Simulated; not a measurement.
Wurtzite BeO: smallest direct gap on the k points sampled by level of theory

No measured gap is used here.

### Question
Put these levels in order of the smallest direct gap on the k points sampled that they give for wurtzite BeO, smallest first: HSE06, Hartree–Fock, PBE.

### Answer
PBE (7.61 eV), HSE06 (9.48 eV), Hartree–Fock (18.95 eV)

Computed values are for a static lattice.  Values are at the measured cell. Cutoffs and k meshes differ between the levels. The program's density-functional and Hartree–Fock values are scalar-relativistic unless marked +SOC, with PAW data made under PBE.
